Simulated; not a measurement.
AlBH₆Si (`[BH2][AlH][SiH3]`). Total charge 0; spin multiplicity 1.

```xyz
9

B    -0.086    2.103    0.724
Al    0.888    0.327    0.140
Si   -0.410   -1.649   -0.562
H    -0.400    2.956   -0.060
H    -0.406    2.326    1.859
H     2.479    0.212    0.109
H    -0.287   -1.839   -2.038
H    -1.865   -1.538   -0.257
H     0.087   -2.898    0.084
```

What are the harmonic wavenumbers in cm⁻¹ at PBE0-D4/def2-TZVP (finite differences of forces, unscaled)? (Estimate.)

Computed: 31, 98, 210, 329, 359, 383, 404, 549, 563, 606, 833, 871, 932, 941, 1142, 1887, 2187, 2198, 2205, 2556, 2630.

Is this a minimum?

Yes, all 21 modes are real.

Give the ideal-gas thermochemistry at 298.15 K and 1 bar (rigid rotor, harmonic oscillator; point group C1, symmetry number 1).

Zero-point energy 131.1 kJ/mol; H(298) − E = 152.3 kJ/mol; entropy 343.6 J/(mol·K), of which translation 162.2, rotation 106.8, vibration 74.6; G(298) − E = 49.8 kJ/mol. Modes under 100 cm⁻¹ are hindered rotations or soft bends, so the harmonic entropy is rough.

And at 400, 500, 600, 800 and 1000 K?


```json
{"T (K)": "400", "H − E (kJ/mol)": "164.0", "S (J/mol/K)": "377.3", "G − E (kJ/mol)": "13.1"}
{"T (K)": "500", "H − E (kJ/mol)": "176.9", "S (J/mol/K)": "406.0", "G − E (kJ/mol)": "-26.1"}
{"T (K)": "600", "H − E (kJ/mol)": "190.9", "S (J/mol/K)": "431.5", "G − E (kJ/mol)": "-68.0"}
{"T (K)": "800", "H − E (kJ/mol)": "221.5", "S (J/mol/K)": "475.4", "G − E (kJ/mol)": "-158.8"}
{"T (K)": "1000", "H − E (kJ/mol)": "254.8", "S (J/mol/K)": "512.6", "G − E (kJ/mol)": "-257.7"}
```

Rotational constants (cm⁻¹)?

0.5132, 0.0929, 0.08248.

Wall times of runs on this molecule (9 atoms): PBE0-D4/def2-TZVP relaxation, 10 s; PBE0-D4/def2-TZVP vibrational analysis, 57 s. They ran on 2 threads of AMD EPYC 9B14. The hosts were shared, so the times are rough. The program was a development build.
